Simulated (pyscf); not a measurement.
PySCF, gas phase, ωB97X-D3(BJ)/def2-SVP geometries.

Problem. PBE/def2-TZVP puts the barrier of H₂O (SMILES O) + F–TiH(F)–F (SMILES [F][TiH]([F])[F]) → HO–Ti(F)(F)–F (SMILES [OH][Ti]([F])([F])[F]) + H₂ (SMILES [H][H]) (four-centre exchange; singlet surface; H–O, H–Ti broken, O–Ti, H–H formed) at -12.4 kJ/mol and the reaction energy at -148.7 kJ/mol, from the separated reactants. What do r²SCAN/def2-TZVP, PBE0-D3(BJ)/def2-TZVP, ωB97M-D3(BJ)/def2-TZVP give on the same structures?

Solution. r²SCAN: ΔE‡ = -16.6 kJ/mol, ΔE = -157.6 kJ/mol; PBE0-D3(BJ): ΔE‡ = 0.9 kJ/mol, ΔE = -141.3 kJ/mol; ωB97M-D3(BJ): ΔE‡ = 20.0 kJ/mol, ΔE = -134.5 kJ/mol. PBE's barrier lies among them. Its reaction energy lies among theirs. On the reactant side the descent ends in an adduct with a O–Ti contact, 64.2 kJ/mol under the separated species and 75.0 kJ/mol under the saddle at ωB97X-D3(BJ)/def2-TZVP. At PBE, r²SCAN the saddle lies under the separated reactants, which points to a path from their complex (located at ωB97X-D3(BJ) alone). What is counted as formed (O–Ti) is already present as a longer contact in the reactant adduct; forming that adduct is a step of its own. At the saddle there is also a short H–Ti contact that neither side keeps. At ωB97X-D3(BJ)/def2-TZVP the barrier from the zero used here is 10.8 kJ/mol. This is the saddle that the search found; another between the same sides may lie lower.
